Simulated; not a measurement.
## Molecular dynamics of C$_{4}$H$_{7}$NO

The input (input.yaml):

```yaml
crystal:
  periodic: [false, false, false]
  atoms:
    - { symbol: C, position_ang: [-0.406917, -2.608873, 0.047666] }
    - { symbol: C, position_ang: [0.178567, -1.551736, 0.555654] }
    - { symbol: C, position_ang: [0.787849, -0.519729, 1.098468] }
    - { symbol: O, position_ang: [0.700966, 0.804564, 0.705879] }
    - { symbol: C, position_ang: [-0.180867, 1.07715, -0.457008] }
    - { symbol: "N", position_ang: [-0.186523, 2.445402, -0.762441] }
    - { symbol: H, position_ang: [0.04946, -3.198373, -0.74622] }
    - { symbol: H, position_ang: [-1.379836, -2.954682, 0.393853] }
    - { symbol: H, position_ang: [1.449612, -0.626657, 1.950755] }
    - { symbol: H, position_ang: [0.194627, 0.484762, -1.297919] }
    - { symbol: H, position_ang: [-1.184338, 0.725036, -0.195935] }
    - { symbol: H, position_ang: [-0.656567, 3.058308, -0.115829] }
    - { symbol: H, position_ang: [0.654368, 2.830026, -1.162022] }
basis:
  gaussian: { orbitals: "6-31G" }
hamiltonian:
  xc: pbe0
  dispersion: d4
md:
  timestep: 0.25
  n_steps: 150
  ensemble: nve
  temperature: 300.0
  initial_velocities: maxwell_boltzmann
  seed: 164057
scf:
  lower_state_search: "off"
```

Launched with:

```bash
$ dft run input.yaml --threads 1 --pin off --max-ram 2048MiB --backend cpu --events-out ev --progress --plain --runs-dir out
```

It starts from a relaxed structure.

Output, in part (one step line in 3, the closing report, with atoms numbered from 0):

```
md step     0: t =     0.00 fs  T =   300.0 K  F+E_penalty+E_count = -7785.62192644 eV  E_kin = 0.426558 eV  conserved = -7785.19536844 eV  (15 SCF iters)
md step     3: t =     0.75 fs  T =   276.9 K  F+E_penalty+E_count = -7785.58882620 eV  E_kin = 0.393666 eV  conserved = -7785.19516058 eV  (21 SCF iters)
md step     6: t =     1.50 fs  T =   224.5 K  F+E_penalty+E_count = -7785.51405694 eV  E_kin = 0.319258 eV  conserved = -7785.19479878 eV  (15 SCF iters)
md step     9: t =     2.25 fs  T =   176.5 K  F+E_penalty+E_count = -7785.44550467 eV  E_kin = 0.250940 eV  conserved = -7785.19456437 eV  (14 SCF iters)
md step    12: t =     3.00 fs  T =   155.2 K  F+E_penalty+E_count = -7785.41522650 eV  E_kin = 0.220644 eV  conserved = -7785.19458291 eV  (15 SCF iters)
md step    15: t =     3.75 fs  T =   159.7 K  F+E_penalty+E_count = -7785.42178299 eV  E_kin = 0.227018 eV  conserved = -7785.19476455 eV  (16 SCF iters)
md step    18: t =     4.50 fs  T =   172.9 K  F+E_penalty+E_count = -7785.44085916 eV  E_kin = 0.245900 eV  conserved = -7785.19495895 eV  (16 SCF iters)
md step    21: t =     5.25 fs  T =   176.4 K  F+E_penalty+E_count = -7785.44581974 eV  E_kin = 0.250754 eV  conserved = -7785.19506569 eV  (23 SCF iters)
md step    24: t =     6.00 fs  T =   160.3 K  F+E_penalty+E_count = -7785.42300313 eV  E_kin = 0.227981 eV  conserved = -7785.19502238 eV  (23 SCF iters)
md step    27: t =     6.75 fs  T =   130.5 K  F+E_penalty+E_count = -7785.38038236 eV  E_kin = 0.185558 eV  conserved = -7785.19482428 eV  (16 SCF iters)
md step    30: t =     7.50 fs  T =   106.7 K  F+E_penalty+E_count = -7785.34631594 eV  E_kin = 0.151711 eV  conserved = -7785.19460490 eV  (15 SCF iters)
md step    33: t =     8.25 fs  T =   109.4 K  F+E_penalty+E_count = -7785.35008148 eV  E_kin = 0.155487 eV  conserved = -7785.19459487 eV  (15 SCF iters)
md step    36: t =     9.00 fs  T =   139.1 K  F+E_penalty+E_count = -7785.39257995 eV  E_kin = 0.197739 eV  conserved = -7785.19484051 eV  (15 SCF iters)
md step    39: t =     9.75 fs  T =   173.6 K  F+E_penalty+E_count = -7785.44185345 eV  E_kin = 0.246775 eV  conserved = -7785.19507845 eV  (23 SCF iters)
md step    42: t =    10.50 fs  T =   190.5 K  F+E_penalty+E_count = -7785.46593411 eV  E_kin = 0.270847 eV  conserved = -7785.19508699 eV  (23 SCF iters)
md step    45: t =    11.25 fs  T =   187.1 K  F+E_penalty+E_count = -7785.46101174 eV  E_kin = 0.266059 eV  conserved = -7785.19495295 eV  (16 SCF iters)
md step    48: t =    12.00 fs  T =   174.3 K  F+E_penalty+E_count = -7785.44262724 eV  E_kin = 0.247775 eV  conserved = -7785.19485267 eV  (16 SCF iters)
md step    51: t =    12.75 fs  T =   161.2 K  F+E_penalty+E_count = -7785.42406196 eV  E_kin = 0.229251 eV  conserved = -7785.19481047 eV  (15 SCF iters)
md step    54: t =    13.50 fs  T =   152.5 K  F+E_penalty+E_count = -7785.41166274 eV  E_kin = 0.216890 eV  conserved = -7785.19477272 eV  (15 SCF iters)
md step    57: t =    14.25 fs  T =   151.8 K  F+E_penalty+E_count = -7785.41055922 eV  E_kin = 0.215818 eV  conserved = -7785.19474139 eV  (16 SCF iters)
md step    60: t =    15.00 fs  T =   161.5 K  F+E_penalty+E_count = -7785.42437186 eV  E_kin = 0.229597 eV  conserved = -7785.19477529 eV  (16 SCF iters)
md step    63: t =    15.75 fs  T =   177.9 K  F+E_penalty+E_count = -7785.44791694 eV  E_kin = 0.253006 eV  conserved = -7785.19491044 eV  (16 SCF iters)
md step    66: t =    16.50 fs  T =   188.7 K  F+E_penalty+E_count = -7785.46338698 eV  E_kin = 0.268317 eV  conserved = -7785.19507002 eV  (23 SCF iters)
md step    69: t =    17.25 fs  T =   180.2 K  F+E_penalty+E_count = -7785.45128294 eV  E_kin = 0.256201 eV  conserved = -7785.19508239 eV  (23 SCF iters)
md step    72: t =    18.00 fs  T =   152.8 K  F+E_penalty+E_count = -7785.41211402 eV  E_kin = 0.217235 eV  conserved = -7785.19487897 eV  (23 SCF iters)
md step    75: t =    18.75 fs  T =   126.0 K  F+E_penalty+E_count = -7785.37380769 eV  E_kin = 0.179171 eV  conserved = -7785.19463696 eV  (15 SCF iters)
md step    78: t =    19.50 fs  T =   122.3 K  F+E_penalty+E_count = -7785.36848660 eV  E_kin = 0.173885 eV  conserved = -7785.19460163 eV  (15 SCF iters)
md step    81: t =    20.25 fs  T =   145.0 K  F+E_penalty+E_count = -7785.40093367 eV  E_kin = 0.206125 eV  conserved = -7785.19480837 eV  (16 SCF iters)
md step    84: t =    21.00 fs  T =   174.6 K  F+E_penalty+E_count = -7785.44335713 eV  E_kin = 0.248287 eV  conserved = -7785.19506988 eV  (16 SCF iters)
md step    87: t =    21.75 fs  T =   186.0 K  F+E_penalty+E_count = -7785.45962327 eV  E_kin = 0.264451 eV  conserved = -7785.19517233 eV  (23 SCF iters)
md step    90: t =    22.50 fs  T =   168.2 K  F+E_penalty+E_count = -7785.43421391 eV  E_kin = 0.239165 eV  conserved = -7785.19504904 eV  (23 SCF iters)
md step    93: t =    23.25 fs  T =   132.0 K  F+E_penalty+E_count = -7785.38245381 eV  E_kin = 0.187659 eV  conserved = -7785.19479516 eV  (16 SCF iters)
md step    96: t =    24.00 fs  T =   101.0 K  F+E_penalty+E_count = -7785.33825439 eV  E_kin = 0.143674 eV  conserved = -7785.19458018 eV  (15 SCF iters)
md step    99: t =    24.75 fs  T =    95.7 K  F+E_penalty+E_count = -7785.33058671 eV  E_kin = 0.136033 eV  conserved = -7785.19455369 eV  (15 SCF iters)
md step   102: t =    25.50 fs  T =   118.2 K  F+E_penalty+E_count = -7785.36279404 eV  E_kin = 0.168042 eV  conserved = -7785.19475240 eV  (15 SCF iters)
md step   105: t =    26.25 fs  T =   149.8 K  F+E_penalty+E_count = -7785.40805659 eV  E_kin = 0.213005 eV  conserved = -7785.19505204 eV  (16 SCF iters)
md step   108: t =    27.00 fs  T =   163.0 K  F+E_penalty+E_count = -7785.42692568 eV  E_kin = 0.231700 eV  conserved = -7785.19522551 eV  (23 SCF iters)
md step   111: t =    27.75 fs  T =   143.0 K  F+E_penalty+E_count = -7785.39846298 eV  E_kin = 0.203374 eV  conserved = -7785.19508872 eV  (23 SCF iters)
md step   114: t =    28.50 fs  T =   104.7 K  F+E_penalty+E_count = -7785.34351627 eV  E_kin = 0.148806 eV  conserved = -7785.19471032 eV  (15 SCF iters)
md step   117: t =    29.25 fs  T =    83.4 K  F+E_penalty+E_count = -7785.31304514 eV  E_kin = 0.118583 eV  conserved = -7785.19446225 eV  (15 SCF iters)
md step   120: t =    30.00 fs  T =   101.8 K  F+E_penalty+E_count = -7785.33941297 eV  E_kin = 0.144784 eV  conserved = -7785.19462898 eV  (15 SCF iters)
md step   123: t =    30.75 fs  T =   144.9 K  F+E_penalty+E_count = -7785.40101725 eV  E_kin = 0.205995 eV  conserved = -7785.19502265 eV  (15 SCF iters)
md step   126: t =    31.50 fs  T =   176.2 K  F+E_penalty+E_count = -7785.44583532 eV  E_kin = 0.250598 eV  conserved = -7785.19523755 eV  (22 SCF iters)
md step   129: t =    32.25 fs  T =   174.6 K  F+E_penalty+E_count = -7785.44339116 eV  E_kin = 0.248266 eV  conserved = -7785.19512481 eV  (22 SCF iters)
md step   132: t =    33.00 fs  T =   148.7 K  F+E_penalty+E_count = -7785.40623956 eV  E_kin = 0.211388 eV  conserved = -7785.19485135 eV  (15 SCF iters)
md step   135: t =    33.75 fs  T =   123.1 K  F+E_penalty+E_count = -7785.36967438 eV  E_kin = 0.175015 eV  conserved = -7785.19465892 eV  (15 SCF iters)
md step   138: t =    34.50 fs  T =   116.0 K  F+E_penalty+E_count = -7785.35965160 eV  E_kin = 0.164999 eV  conserved = -7785.19465252 eV  (15 SCF iters)
md step   141: t =    35.25 fs  T =   128.6 K  F+E_penalty+E_count = -7785.37765554 eV  E_kin = 0.182878 eV  conserved = -7785.19477766 eV  (14 SCF iters)
md step   144: t =    36.00 fs  T =   149.2 K  F+E_penalty+E_count = -7785.40702458 eV  E_kin = 0.212102 eV  conserved = -7785.19492261 eV  (15 SCF iters)
md step   147: t =    36.75 fs  T =   164.1 K  F+E_penalty+E_count = -7785.42828048 eV  E_kin = 0.233282 eV  conserved = -7785.19499863 eV  (22 SCF iters)
md step   150: t =    37.50 fs  T =   166.3 K  F+E_penalty+E_count = -7785.43151033 eV  E_kin = 0.236523 eV  conserved = -7785.19498749 eV  (22 SCF iters)
Total energy: -7785.43153008 eV, -286.1093315755 hartree
Atom 0 at    -0.390691    -2.523286    -0.016573 Å, force    -0.512779    -0.510303     0.285071 eV/Å
Atom 1 at     0.228704    -1.545805     0.585152 Å, force    -0.800956    -0.683324    -0.516865 eV/Å
Atom 2 at     0.729207    -0.508919     1.179025 Å, force     0.255634     0.666118     0.021678 eV/Å
Atom 3 at     0.778997     0.763758     0.636465 Å, force    -0.042377     0.182219     0.280647 eV/Å
Atom 4 at    -0.242733     1.055613    -0.423267 Å, force     0.270714     0.074035    -0.132069 eV/Å
Atom 5 at    -0.197757     2.411573    -0.752678 Å, force     0.997245    -0.452444    -1.777201 eV/Å
Atom 6 at     0.157107    -3.235824    -0.612234 Å, force     0.060872    -0.244024    -0.376788 eV/Å
Atom 7 at    -1.463260    -2.736459     0.131166 Å, force     0.469740     0.153039    -0.093178 eV/Å
Atom 8 at     1.149674    -0.610027     2.160665 Å, force     0.338091     0.362048     0.392247 eV/Å
Atom 9 at     0.042609     0.474161    -1.326018 Å, force    -0.523448    -0.034565     0.612760 eV/Å
Atom 10 at    -1.230304     0.786482     0.009682 Å, force     0.528678    -0.192708    -0.407093 eV/Å
Atom 11 at    -0.485171     3.078330    -0.095417 Å, force    -0.373462     0.906004     0.938450 eV/Å
Atom 12 at     0.519436     2.716821    -1.423057 Å, force    -0.667952    -0.226096     0.772340 eV/Å
Dipole moment:    -0.148526     0.104161    -0.125968 e Å
```

All steps were run. The conserved energy stayed within 0.07 meV per atom of its start (net change 0.029 meV per atom), so the integration is sound. A run of 0.037 ps of so small a system gives no equilibrium averages. Limits of this set-up: no polarisation functions.

The same pairs are bonded in the first frame and the last. Pairs count as bonded within 1.25 times the sum of covalent radii (0.12 Å more for H–H).

Last frame:

```xyz
13
Properties=species:S:1:pos:R:3
C -0.391 -2.523 -0.017
C 0.229 -1.546 0.585
C 0.729 -0.509 1.179
O 0.779 0.764 0.636
C -0.243 1.056 -0.423
N -0.198 2.412 -0.753
H 0.157 -3.236 -0.612
H -1.463 -2.736 0.131
H 1.150 -0.610 2.161
H 0.043 0.474 -1.326
H -1.230 0.786 0.010
H -0.485 3.078 -0.095
H 0.519 2.717 -1.423
```

Run time: 7.7 min on 1 thread of Arm Neoverse V1 (shared host), peak memory 0.13 GiB.
